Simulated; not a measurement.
The input, for the program:

```yaml
crystal:
  periodic: [false, false, false]
  atoms:
    - {symbol: N, position_ang: [0.000000, 0.000000, -1.854900]}
    - {symbol: Si, position_ang: [0.000000, 0.000000, -0.194400]}
    - {symbol: Si, position_ang: [0.000000, 0.000000, 2.049300]}
basis:
  gaussian: {orbitals: 6-31G}
total_charge: 1
magnetization: {spin_polarized: false, initial_magnetization: 8}
hamiltonian: {pseudopotentials: {relativity: scalar}}
correlation: {method: bccd, electrons: all}
scf: {lower_state_search: light}
```

```sh
$ dft run in.yaml --threads 1 --pin off --events-out ev --progress --plain --max-ram 2393MiB
```

Question: What does the program do with this input?

Answer: Converged. The settings were drawn as a stress test.
```
418 factors; integrals over basis functions are off by at most 8.6e-5 eV
mean field evaluation 1: about -17212.8599 eV, gradient 1.0e1 eV
mean field evaluation 2: about -17213.1508 eV, gradient 1.0e1 eV
mean field evaluation 4: about -17214.7068 eV, gradient 1.3e0 eV
mean field evaluation 8: about -17214.7986 eV, gradient 3.6e-1 eV
mean field evaluation 16: about -17214.8125 eV, gradient 3.2e-6 eV
mean field evaluation 32: about -17214.8125 eV, gradient 2.8e-3 eV
mean field evaluation 64: about -17214.6994 eV, gradient 3.9e-1 eV
mean field evaluation 96: about -17214.7926 eV, gradient 3.0e-3 eV
mean field evaluation 128: about -17214.8123 eV, gradient 4.6e-2 eV
mean field evaluation 160: about -17204.4397 eV, gradient 2.6e1 eV
...
mean field evaluation 608: about -17214.8997 eV, gradient 6.5e-1 eV
determinant -17214.81248560 eV, -632.6326902269 hartree, with singles and doubles -17217.33301473 eV, -632.7253179639 hartree
determinant -17214.66774732 eV, -632.6273711932 hartree, with singles and doubles -17217.11908137 eV, -632.7174560578 hartree
determinant -17211.45516176 eV, -632.5093108514 hartree, with singles and doubles -17214.47571782 eV, -632.6203142391 hartree
determinant -17214.81248560 eV, -632.6326902269 hartree, with singles and doubles -17217.33311210 eV, -632.7253215421 hartree
determinant -17214.66774732 eV, -632.6273711932 hartree, with singles and doubles -17217.11924055 eV, -632.7174619076 hartree
reference -17214.81248560 eV, -632.6326902269 hartree; 21, 13 occupied and 14, 22 virtual orbitals, 418 factors
second order -1.78420400 eV of doubles, -0.07501057 eV of singles
cycle   1  -2.53256138 eV  change   -1.2e-2 eV  update   1.8e-2
cycle   2  -2.52277105 eV  change    9.8e-3 eV  update   7.0e-3
cycle   3  -2.51648872 eV  change    6.3e-3 eV  update   4.6e-3
cycle   4  -2.51650526 eV  change   -1.7e-5 eV  update   2.3e-3
cycle   5  -2.51725135 eV  change   -7.5e-4 eV  update   9.7e-4
cycle   6  -2.51771448 eV  change   -4.6e-4 eV  update   4.0e-4
cycle   7  -2.51797815 eV  change   -2.6e-4 eV  update   1.6e-4
cycle   8  -2.51802766 eV  change   -5.0e-5 eV  update   5.9e-5
cycle   9  -2.51803136 eV  change   -3.7e-6 eV  update   2.8e-5
Total energy: -17217.33051696 eV, -632.7252261726 hartree
Relativity: scalar
```

A run of the BCCD/6-31G calculation behind this (3 atoms in its input) took 11 s of wall time on one thread of Arm Neoverse N1. The host was shared, so the time is rough. The program was a development build.
